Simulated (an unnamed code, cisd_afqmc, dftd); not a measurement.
System: CHN, charge 0, singlet. CHN (formonitrile, SMILES C#N).
B3LYP-D3(BJ)/def2-TZVP minimum from the unnamed code:
```
C
N 1 1.1462
H 1 1.0667 2 180.00
```

Wanted: enthalpy of formation at 298 K (by atomisation, with harmonic B3LYP-D3(BJ) thermal terms and the atoms' measured values of the G2/97 table; no spin-orbit terms), in kJ/mol. Open shells are spin-unrestricted; no spin-orbit coupling. Correlated methods leave the cores frozen. Rows without X2C or -DK are non-relativistic. The Monte Carlo rows (phaseless AFQMC, CISD trial, step 0.005/hartree) carry one-sigma bars that omit the constraint's bias. Outlying blocks are dropped, and bars are widened where a walk drifts. Over all cases where full CI ran beside it in this data, AFQMC minus full CI had a median of +0.1 mEh and passed +0.4 mEh in a tenth of the cases. CBS(X,Y): correlation extrapolated as X^-3, Hartree-Fock from the larger set (Q,5: extrapolated as (X+1)exp(-9√X)). A bracket is a step between two methods taken in the basis named. Functionals run without relativity, which enters their misses. '+ core + X2C': CCSD(T) terms for core correlation (cc-pwCVTZ) and scalar relativity (cc-pVTZ-DK). For partners of very few electrons the exact lower level stands in for a higher one.

Measured: 30.9 kcal/mol, 129.3 kJ/mol (Active Thermochemical Tables 1.112 (ions: stationary electron), as tabulated in the package chemicals); atomic spin-orbit terms, which the calculations lack, would raise the computed values.

```json
[
 {"level": "PBE-D3(BJ)/def2-TZVPD", "program": "unnamed code + dftd3", "enthalpy of formation at 298 K (kJ/mol)": "74.9", "error against that value": "-54.4"},
 {"level": "PBE/def2-TZVPD", "program": "unnamed code", "enthalpy of formation at 298 K (kJ/mol)": "77.1", "error against that value": "-52.2"},
 {"level": "r2SCAN-D4/def2-TZVPD", "program": "unnamed code + dftd4", "enthalpy of formation at 298 K (kJ/mol)": "152.5", "error against that value": "23.2"},
 {"level": "r2SCANh-D4/def2-TZVPD", "program": "unnamed code + dftd4", "enthalpy of formation at 298 K (kJ/mol)": "171.5", "error against that value": "42.2"},
 {"level": "MP2/cc-pVQZ", "program": "unnamed code", "enthalpy of formation at 298 K (kJ/mol)": "105.5", "error against that value": "-23.8"},
 {"level": "MP2/cc-pV5Z", "program": "unnamed code", "enthalpy of formation at 298 K (kJ/mol)": "95.5", "error against that value": "-33.8"},
 {"level": "MP2/CBS(cc-pVQZ,cc-pV5Z)", "program": "unnamed code", "enthalpy of formation at 298 K (kJ/mol)": "85.5", "error against that value": "-43.8"},
 {"level": "CCSD(T)/cc-pVDZ", "program": "unnamed code", "enthalpy of formation at 298 K (kJ/mol)": "260.8", "error against that value": "131.5"},
 {"level": "CCSD(T)/cc-pV5Z", "program": "unnamed code", "enthalpy of formation at 298 K (kJ/mol)": "146.3", "error against that value": "17.0"},
 {"level": "CCSD(T)/CBS(cc-pVTZ,cc-pVQZ) + core + X2C", "program": "unnamed code", "enthalpy of formation at 298 K (kJ/mol)": "131.7", "error against that value": "2.4"},
 {"level": "CCSD(T)/CBS(cc-pVQZ,cc-pV5Z) + core + X2C", "program": "unnamed code", "enthalpy of formation at 298 K (kJ/mol)": "131.8", "error against that value": "2.5"},
 {"level": "CCSDT(Q)/cc-pVDZ", "program": "unnamed code", "enthalpy of formation at 298 K (kJ/mol)": "257.9", "error against that value": "128.6"},
 {"level": "CCSDT(Q)/cc-pVTZ", "program": "unnamed code", "enthalpy of formation at 298 K (kJ/mol)": "180.1", "error against that value": "50.8"},
 {"level": "CCSDTQ/cc-pVDZ", "program": "unnamed code", "enthalpy of formation at 298 K (kJ/mol)": "258.4", "error against that value": "129.1"},
 {"level": "AFQMC/CISD/cc-pVDZ", "program": "cisd_afqmc", "enthalpy of formation at 298 K (kJ/mol)": "258.6 ± 0.9", "error against that value": "129.3"},
 {"level": "CCSD(T)/CBS(cc-pVQZ,cc-pV5Z) + [AFQMC/CISD - CCSD(T)]/cc-pVTZ + core + X2C", "program": "unnamed code + cisd_afqmc", "enthalpy of formation at 298 K (kJ/mol)": "130.7 ± 0.7", "error against that value": "1.4"},
 {"level": "CCSD(T)/CBS(cc-pVQZ,cc-pV5Z) + [CCSDT(Q) - CCSD(T)]/cc-pVQZ + [CCSDTQ - CCSDT(Q)]/cc-pVDZ + core + X2C", "program": "unnamed code", "enthalpy of formation at 298 K (kJ/mol)": "131.1", "error against that value": "1.8"}
]
```
